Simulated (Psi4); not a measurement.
# UB3LYP/def2-SVP (sweep point 8) run of BNH2Cl (SMILES N[B]Cl)

What is the vertical doublet–quartet gap of BNH2Cl at UB3LYP/def2-SVP (sweep point 8)? 

Program for the calculation: Psi4 1.11.

2 further runs of the same task are left out: 2 set aside as unsound or not needed.

### 1 The system as given

The species is BNH2Cl (5 atoms), meant as a doublet with charge 0. SMILES: `N[B]Cl`. The coordinates come from a PBE0-D4/def2-TZVP relaxation. This is one conformer, not always the lowest.

Bond lengths: N1–B2 1.376 Å, B2–Cl3 1.746 Å, N1–H4 1.005 Å, N1–H5 1.010 Å. Angles: N1–B2–Cl3 124.3°, B2–N1–H4 122.3°, B2–N1–H5 123.4°, H4–N1–H5 114.3°.

### 2 A single-point energy at UB3LYP/def2-SVP (sweep point 8)

File calc.in:

```
memory 1600 mb

molecule m {
  0 2
  N     -0.63116853     0.77875614    -0.48509270
  B     -0.18594905    -1.02914485     1.33112308
  Cl     2.53828013    -2.88410001     1.48267912
  H     -2.22364073     1.81394811    -0.51608420
  H      0.59677551     1.18126780    -1.89085996
  units au
  symmetry c1
}

set globals {
  basis                def2-SVP
  reference            uks
  puream               true
  scf_type             pk
  dft_radial_points    99
  dft_spherical_points 590
  maxiter              150
}

e_tot, wfn = energy('b3lyp', return_wfn=True)
print_variables()
```

Command:

```bash
$ psi4 calc.in calc.out -n 1
```

calc.out:

```text
[...]
  Running in c1 symmetry.
[...]
  Nuclear repulsion =   77.618076106379149
[...]
  Multiplicity = 2
[...]
  Nalpha       = 16
  Nbeta        = 15
[...]
    Number of basis functions: 56
[...]
   @UKS iter   1:  -540.58754987895952   -7.69849e-02   1.31203e-02 ADIIS/DIIS
[...]
   @UKS iter   9:  -540.83073012191369   -3.55221e-08   6.94723e-07 DIIS
[...]
   @S^2 Observed:                7.523861281E-01
[...]
    Orbital Energies [Eh]
    ---------------------
    Alpha Occupied:
       1A   -101.494246     2A    -14.344666     3A     -9.449657
       4A     -7.216113     5A     -7.210171     6A     -7.209871
       7A     -6.807067     8A     -0.882117     9A     -0.823451
      10A     -0.533562    11A     -0.529356    12A     -0.426883
      13A     -0.355167    14A     -0.333101    15A     -0.296229
      16A     -0.195420
    Alpha Virtual:
      17A      0.010829    18A      0.050723    19A      0.094989
      20A      0.147061    21A      0.193322    22A      0.220365
      23A      0.301159    24A      0.301342    25A      0.464968
[...]
  @UKS Final Energy:  -540.83073012191369
   => Energetics <=
    Nuclear Repulsion Energy =             77.6180761063791493
    One-Electron Energy =                -897.9478324834130945
    Two-Electron Energy =                 311.7464185918237831
    DFT Exchange-Correlation Energy =     -32.2473923367035482
    Empirical Dispersion Energy =           0.0000000000000000
    VV10 Nonlocal Energy =                  0.0000000000000000
    Total Energy =                       -540.8307301219136889
[...]
 Multipole Moments:
 ------------------------------------------------------------------------------------
     Multipole            Electronic (a.u.)      Nuclear  (a.u.)        Total (a.u.)
 ------------------------------------------------------------------------------------
 L = 1.  Multiply by 2.5417464519 to convert [e a0] to [Debye]
 Dipole X            :          1.7046721           -1.9437844           -0.2391123
 Dipole Y            :         -2.6444036            3.4036577            0.7592541
 Dipole Z            :          1.8613245           -2.5847534           -0.7234289
 Magnitude           :                                                    1.0756351
[...]
```

Wall time 6 s (1 thread of AMD EPYC 9R45 (Zen 5), shared host); peak memory 0.62 GiB.

### 3 The quartet at the same level

File bclh2n.inp:

```
memory 1600 mb

molecule geom {
  0 4
  N     -0.63116853     0.77875614    -0.48509270
  B     -0.18594905    -1.02914485     1.33112308
  Cl     2.53828013    -2.88410001     1.48267912
  H     -2.22364073     1.81394811    -0.51608420
  H      0.59677551     1.18126780    -1.89085996
  units au
  symmetry c1
}

set reference uks
set puream true
set scf_type pk
set dft_radial_points 99
set dft_spherical_points 590
set maxiter 150

e_tot, wfn = energy('b3lyp/def2-SVP', return_wfn=True)
```

Command:

```bash
$ psi4 bclh2n.inp bclh2n.out -n 1
```

bclh2n.out:

```text
[...]
  Running in c1 symmetry.
[...]
  Nuclear repulsion =   77.618076106379149
[...]
  Multiplicity = 4
[...]
  Nalpha       = 17
  Nbeta        = 14
[...]
    Number of basis functions: 56
[...]
   @UKS iter   1:  -540.17352192269266    3.37043e-01   1.53281e-02 DIIS/ADIIS
[...]
   @UKS iter  11:  -540.59795393213540   -4.80509e-09   1.06965e-07 DIIS
[...]
   @S^2 Observed:                3.754876316E+00
[...]
    Orbital Energies [Eh]
    ---------------------
    Alpha Occupied:
       1A   -101.510549     2A    -14.431227     3A     -9.464002
       4A     -7.230123     5A     -7.228190     6A     -7.223130
       7A     -6.738690     8A     -0.959009     9A     -0.834666
      10A     -0.592537    11A     -0.578873    12A     -0.430866
      13A     -0.427486    14A     -0.350278    15A     -0.337855
      16A     -0.171020    17A     -0.068446
    Alpha Virtual:
      18A      0.017840    19A      0.065425    20A      0.139029
      21A      0.192606    22A      0.232757    23A      0.299175
      24A      0.322549    25A      0.456139    26A      0.493942
[...]
  @UKS Final Energy:  -540.59795393213540
   => Energetics <=
    Nuclear Repulsion Energy =             77.6180761063791493
    One-Electron Energy =                -897.2018031724151115
    Two-Electron Energy =                 311.2214670996269774
    DFT Exchange-Correlation Energy =     -32.2356939657263553
    Empirical Dispersion Energy =           0.0000000000000000
    VV10 Nonlocal Energy =                  0.0000000000000000
    Total Energy =                       -540.5979539321353968
[...]
 Multipole Moments:
 ------------------------------------------------------------------------------------
     Multipole            Electronic (a.u.)      Nuclear  (a.u.)        Total (a.u.)
 ------------------------------------------------------------------------------------
 L = 1.  Multiply by 2.5417464519 to convert [e a0] to [Debye]
 Dipole X            :          1.8790460           -1.9437844           -0.0647384
 Dipole Y            :         -2.1955920            3.4036577            1.2080657
 Dipole Z            :          1.1951597           -2.5847534           -1.3895937
 Magnitude           :                                                    1.8424398
[...]
```

It took 6.9 s on 1 thread of AMD EPYC 9R45 (Zen 5), shared host; peak memory 0.62 GiB.

### 4 Results

Level: UB3LYP/def2-SVP (sweep point 8).

| quantity | value |
| --- | --- |
| doublet: total energy | -540.83073 Eh |
| doublet: dipole moment | 2.73 D |
| doublet: HOMO energy (highest over α and β) | -5.32 eV |
| doublet: LUMO energy (lowest over α and β) | -1.44 eV |
| doublet: ⟨S²⟩ | 0.752 |
| quartet: total energy | -540.59795 Eh |
| quartet: dipole moment | 4.68 D |
| quartet: HOMO energy (highest over α and β) | -1.86 eV |
| quartet: ⟨S²⟩ | 3.755 |
| vertical energy of the quartet above the doublet | 6.334 eV |

What this shows: At this shape the quartet lies 6.33 eV (611 kJ/mol) above the doublet.
